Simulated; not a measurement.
## Which isomer of CH3AlS gives these data?

These gas-phase data were calculated for one isomer of CH3AlS at B3LYP-D4/def2-TZVP (harmonic, unscaled wavenumbers; equilibrium rotational constants with average atomic masses):

| Quantity | Value |
| --- | --- |
| rotational constants | 14.98, 4.764, 3.699 GHz |
| all wavenumbers above 1500 cm⁻¹ | 3141, 3098, 2999 |

Candidates:

(1) `C[S][Al]`, a singlet
(2) `[CH2]1[AlH][S]1`, a singlet

Problem. Assign the data to one candidate and say why.

Solution. Candidate (1). No mode falls between 1700 and 2050 cm⁻¹, where the Al–H stretch of (2) would stand.

The same quantities for all candidates:

```tsv
	rotational constants (GHz)	wavenumbers above 1500 cm⁻¹	E above the lowest, B3LYP-D4/def2-TZVP (kcal/mol)
(1)	14.98, 4.764, 3.699	3141, 3098, 2999	0.0
(2)	14.04, 6.845, 4.741	3163, 3095, 2002	16.8
```

Programs: an electronic-structure code.

Time and hardware: 4 timed runs behind this (inputs of 6 atoms) needed 10 to 48 s of wall time each, on 2 threads of Arm Neoverse V1. The hosts were shared, and the program was a development build.
